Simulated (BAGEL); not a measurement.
# B3LYP/def2-TZVP (density fitting with cc-pvqz-jkfit) run of CH3NO (SMILES C=NO)

Aim: the energy change on altering one bond length of CH3NO at B3LYP/def2-TZVP (density fitting with cc-pvqz-jkfit), from 2 runs. 

The results are computed with BAGEL 1.2.2.

### Step 1. The molecule

CH3NO: 6 atoms, total charge 0, spin state singlet. SMILES: `C=NO`. The coordinates come from a PBE0-D4/def2-TZVP relaxation. This is one conformer, not always the lowest.

Bond lengths: C1–N2 1.263 Å, N2–O3 1.378 Å, C1–H4 1.083 Å, C1–H5 1.089 Å, O3–H6 0.961 Å. Angles: C1–N2–O3 112.0°, N2–C1–H4 116.5°, N2–C1–H5 122.7°, N2–O3–H6 103.2°, H4–C1–H5 120.7°.

### Step 2. The energy at B3LYP/def2-TZVP (density fitting with cc-pvqz-jkfit)

File input.json:

```json
{ "bagel" : [

{
  "title" : "molecule",
  "basis" : "def2-tzvp.json",
  "df_basis" : "cc-pvqz-jkfit",
  "angstrom" : true,
  "geometry" : [
    { "atom" : "C", "xyz" : [      -0.641460,       0.275060,      -0.529500 ] },
    { "atom" : "N", "xyz" : [      -0.060370,      -0.588400,       0.185960 ] },
    { "atom" : "O", "xyz" : [       1.092090,      -0.094130,       0.757850 ] },
    { "atom" : "H", "xyz" : [      -1.557810,      -0.036720,      -1.015390 ] },
    { "atom" : "H", "xyz" : [      -0.256650,       1.285210,      -0.662960 ] },
    { "atom" : "H", "xyz" : [       1.424190,      -0.841030,       1.264030 ] }
  ]
},

{ "title" : "ks", "xc_func" : "b3lyp", "charge" : 0 },

{ "title" : "print", "file" : "orbitals.molden", "orbitals" : true }

]}
```

The basis set def2-TZVP is read from a file made from the Basis Set Exchange's data (not shown).

On the command line:

```bash
$ BAGEL_NUM_THREADS=1 BAGEL input.json > input.out
```

Log:

```text
* using 1 threads per process

  ===============================================================
  ===============================================================

  *** Geometry ***

  { "atom" : "C", "xyz" : [     -1.212184,      0.519788,     -1.000610 ] },
  { "atom" : "N", "xyz" : [     -0.114083,     -1.111915,      0.351413 ] },
  { "atom" : "O", "xyz" : [      2.063751,     -0.177880,      1.432129 ] },
  { "atom" : "H", "xyz" : [     -2.943834,     -0.069391,     -1.918809 ] },
  { "atom" : "H", "xyz" : [     -0.484998,      2.428695,     -1.252813 ] },
  { "atom" : "H", "xyz" : [      2.691329,     -1.589316,      2.388671 ] },

  Number of auxiliary basis functions:      471

  Since a DF basis is specified, we compute 2- and 3-index integrals:
    o Being stored without compression. Storage requirement is 0.046 GB

  Number of basis functions:      111
  Number of electrons      :       24

    * METHOD: MOLECULE                             0.20

  *** Kohn-Sham DFT ***

    * Removing 9412 points whose weight is below 1.00e-10
    * Grid points: 80024

  === Nuclear Repulsion ===
    71.3377561241

       - DIIS with orbital gradients will be used.

  === KS iteration (b3lyp / def2-tzvp.json) ===
      0       -137.41757857          0.17466861           0.25
      1       -125.70319568          0.16585354           0.25
      2       -142.42780004          0.17694178           0.29
      3       -162.02264500          0.11053837           0.27
      4       -168.03875119          0.07117899           0.25
      5       -169.07737694          0.04642246           0.24
      6       -169.30410103          0.03848609           0.26
      7       -169.66164285          0.02569573           0.27
      8       -169.87464536          0.00639683           0.25
      9       -169.88844015          0.00116711           0.25
     10       -169.88889563          0.00033126           0.27
     11       -169.88893124          0.00006632           0.32
     12       -169.88893267          0.00002133           0.24
     13       -169.88893280          0.00000454           0.25
     14       -169.88893280          0.00000410           0.25
     15       -169.88893281          0.00000051           0.24
     16       -169.88893281          0.00000024           0.24
     17       -169.88893281          0.00000015           0.25
     18       -169.88893281          0.00000002           0.26
     19       -169.88893281          0.00000001           0.24
    * SCF iteration converged.

    * Permanent dipole moment:
           (    0.021700,    -0.054169,     0.035128) a.u.

    * METHOD: KS                                   5.50

    * METHOD: PRINT                                0.01

  ===============================================================
```

Run time: 6.3 s. Hardware: 1 thread of Intel Xeon 6975P-C (Granite Rapids), shared host; peak memory 0.42 GiB.

### Step 3. The distorted shape

File calc.json:

```json
{ "bagel": [

{
  "title": "molecule",
  "basis": "def2-tzvp.json",
  "df_basis": "cc-pvqz-jkfit",
  "angstrom": true,
  "geometry": [
    { "atom": "C", "xyz": [      -0.183261,       0.430958,      -0.286543 ] },
    { "atom": "N", "xyz": [       0.397829,      -0.432502,       0.428917 ] },
    { "atom": "O", "xyz": [       1.550289,       0.061768,       1.000807 ] },
    { "atom": "H", "xyz": [      -1.557810,      -0.036720,      -1.015390 ] },
    { "atom": "H", "xyz": [       0.201549,       1.441108,      -0.420003 ] },
    { "atom": "H", "xyz": [       1.882389,      -0.685132,       1.506987 ] }
  ]
},

{
  "title": "ks",
  "xc_func": "b3lyp"
},

{
  "title": "print",
  "file": "orbitals.molden",
  "orbitals": true
}

]}
```

The basis set def2-TZVP is read from a file made from the Basis Set Exchange's data (not shown).

On the command line:

```bash
$ BAGEL_NUM_THREADS=1 BAGEL calc.json > calc.out
```

Log:

```text
* using 1 threads per process

  ===============================================================
  ===============================================================

  *** Geometry ***

  { "atom" : "C", "xyz" : [     -0.346313,      0.814393,     -0.541488 ] },
  { "atom" : "N", "xyz" : [      0.751788,     -0.817310,      0.810536 ] },
  { "atom" : "O", "xyz" : [      2.929622,      0.116725,      1.891251 ] },
  { "atom" : "H", "xyz" : [     -2.943834,     -0.069391,     -1.918809 ] },
  { "atom" : "H", "xyz" : [      0.380872,      2.723299,     -0.793691 ] },
  { "atom" : "H", "xyz" : [      3.557200,     -1.294712,      2.847793 ] },

  Number of auxiliary basis functions:      471

  Since a DF basis is specified, we compute 2- and 3-index integrals:
    o Being stored without compression. Storage requirement is 0.046 GB

  Number of basis functions:      111
  Number of electrons      :       24

    * METHOD: MOLECULE                             0.18

  *** Kohn-Sham DFT ***

    * Removing 8867 points whose weight is below 1.00e-10
    * Grid points: 80569

  === Nuclear Repulsion ===
    69.7521496973

       - DIIS with orbital gradients will be used.

  === KS iteration (b3lyp / def2-tzvp.json) ===
      0       -137.71675648          0.17410880           0.25
      1       -126.51819885          0.15033108           0.24
      2       -143.01276206          0.17489855           0.29
      3       -159.72515252          0.10995995           0.28
      4       -165.42924114          0.09632766           0.25
      5       -166.34610466          0.08667807           0.27
      6       -166.63200140          0.08478775           0.30
      7       -147.29978641          0.16960236           0.30
      8       -169.72873437          0.01438836           0.28
      9       -169.71519144          0.01532349           0.28
     10       -169.80580614          0.00323669           0.27
     11       -169.80840087          0.00232179           0.24
     12       -169.80981286          0.00109579           0.26
     13       -169.81029763          0.00010740           0.27
     14       -169.81030176          0.00001411           0.25
     15       -169.81030183          0.00000454           0.25
     16       -169.81030183          0.00000248           0.28
     17       -169.81030183          0.00000142           0.26
     18       -169.81030183          0.00000132           0.26
     19       -169.81030183          0.00000011           0.27
     20       -169.81030183          0.00000005           0.27
     21       -169.81030183          0.00000001           0.25
     22       -169.81030183          0.00000001           0.27
    * SCF iteration converged.

    * Permanent dipole moment:
           (   -0.099828,    -0.063579,    -0.041569) a.u.

    * METHOD: KS                                   6.53

    * METHOD: PRINT                                0.01

  ===============================================================
```

Run time: 7.2 s. Hardware: 1 thread of Intel Xeon 6975P-C (Granite Rapids), shared host; peak memory 0.42 GiB.

### Step 4. Results

At B3LYP/def2-TZVP (density fitting with cc-pvqz-jkfit):

```
                                                         quantity          value
                                        first shape: total energy  -169.88893 Eh
                                       first shape: dipole moment         0.17 D
                                         first shape: HOMO energy       -7.58 eV
                                         first shape: LUMO energy       -0.53 eV
                                       first shape: HOMO–LUMO gap        7.05 eV
                                    distorted shape: total energy  -169.81030 Eh
                                   distorted shape: dipole moment         0.32 D
                                     distorted shape: HOMO energy       -7.70 eV
                                     distorted shape: LUMO energy       -1.14 eV
                                   distorted shape: HOMO–LUMO gap        6.56 eV
energy change with the C1–H4 bond stretched from 1.083 to 1.625 Å       2.140 eV
```

In words: With the C1–H4 bond stretched from 1.083 to 1.625 Å the energy rises by 2.14 eV (206 kJ/mol). The first shape isn't relaxed at this level, so the change isn't measured from a minimum.
